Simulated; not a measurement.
Pa, body-centred tetragonal: geometry optimisation

Level of theory: DFT, PBEsol, plane waves (420 eV) with PAW, scalar-relativistic. The PAW files were generated under PBE, with cores re-solved for the functional.

k-point mesh 13×13×11, Fermi-Dirac smearing 0.1 eV, no spin polarisation. The volume is held at 95.0 % of the element's usual volume; shape and atoms relax.

Starting structure:

```yaml
crystal:
  lattice:
    - [-1.9291868514, 1.9291868514, 1.5915177133]
    - [1.9291868514, -1.9291868514, 1.5915177133]
    - [1.9291868514, 1.9291868514, -1.5915177133]
  atoms:
    - { symbol: Pa, position: [0.0, 0.0, 0.0] }
hamiltonian:
  xc: pbesol
  pseudopotentials:
    kind: paw
    paw:
      Pa: "pseudopotentials/Pa.paw"
basis:
  ecutwfc: 420
  fft_grid_basis: typed
kpoints:
  mp_grid: { grid: [13, 13, 11], shift: [0, 0, 0] }
magnetization:
  spin_polarized: false
scf:
  occupations: { method: fermi_dirac, width: 0.1 }
relax:
  max_steps: 60
  f_tol: 0.01
  cell: { fix: [volume] }
```

What cell and pressure does it end with?

C2/m (spin ignored) with a = 3.878 Å, c = 3.151 Å (c/a = 0.813), at -1.0 GPa.

How much energy does the relaxation gain?

2.2 meV per atom.

The k-point mesh keeps fewer symmetry operations than the starting structure has, so the cell can leave it.

Timing: the PBEsol relaxation behind this needed 16 s (wall time) on 4 threads (processor not recorded). The program was a development build.
